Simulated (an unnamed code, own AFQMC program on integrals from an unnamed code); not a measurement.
# Where AFQMC and coupled cluster stand for WCH₃SF, singlet

```xyz
7

C    -0.8475   -0.2796    0.6833
W     0.2711    0.3128   -0.8652
F     0.9135   -0.7591   -2.2337
S     1.1707    2.1553   -0.4233
H    -0.8551    0.1611    1.6869
H    -1.1622   -1.3355    0.6786
H    -1.6182    0.3145    0.0388
```

Basis def2-SVP with its core potentials. Noble-gas cores (and the filled d shells of Ga–Kr and In–Xe) are frozen. Integrals, coupled cluster, full CI and functionals: unnamed code; the random walks run on the same integrals in our own AFQMC program. ph-AFQMC/CISD is guided by a CISD state made of CCSD amplitudes; releasing the constraint for a short imaginary time cuts its bias at the price of noise, slowly where states lie close. Error bars are statistical, one sigma. No spin–orbit coupling. The metal's outer-core s and p shells are frozen, which shifts wave-function levels against functionals.

Determinant: RHF, the one that the program's search chose, which needn't be the lowest solution. The geometry is a PBE0/def2-SVP stationary point of this or a neighbouring charge and spin state.

No full CI on the walks' own integrals is used here. The released AFQMC energy serves as the reference, which it does only where one determinant dominates, the energy is flat over the last release times and near the phaseless one (40 meV or 2 meV an electron, half that with transition metals). On small molecules, where full CI could be run and the noise was under 10 meV, such values lay within 10 meV of it in 19 cases of 20, a flattering rate, since the rule was set on those same cases; what remains of the bias isn't in the error bar.

Cautions: no spin-orbit coupling; outer-core shells of the metal frozen; higher spins were not checked; the shape changed its bonds on relaxing; restricted determinant unstable towards unrestricted (UHF 72 meV lower, ⟨S²⟩ 0.46); the released value is read at 0.80 1/Eh, later times being too noisy (meV from the phaseless value at times in 1/Eh: -7 ± 9 at 0.24, -17 ± 8 at 0.48, -9 ± 9 at 0.80, 0 ± 20 at 1.20); released reference can be 30 meV off for metals.

The T1 diagnostic is 0.0318 and the weight of the determinant in the CISD state is 0.747. The size of the correlated space is 26 electrons in 82 orbitals.

Reference: AFQMC with the constraint released, correlation energy -19.074 ± 0.009 eV.

```csv
level,E − E(reference) (mEh),share of correlation (%)
HF,700.94 ± 0.34,0.00
MP2,47.27 ± 0.34,93.26
CCSD,33.67 ± 0.34,95.20
CCSD(T),3.09 ± 0.34,99.56
ph-AFQMC/CISD,0.32 ± 0.47,99.95
```

Released energies are given only where the last usable release times agree within the noise; a slower fall can still hide under it.

Wall times with 7 atoms in the input: CCSD(T)/def2-SVP in the unnamed code, 11 s on one NVIDIA H100 GPU, with one thread of AMD EPYC 7R13 (Zen 3). Time covers all that its run computed. The hosts and some GPUs were shared, and the unnamed code was a development build.
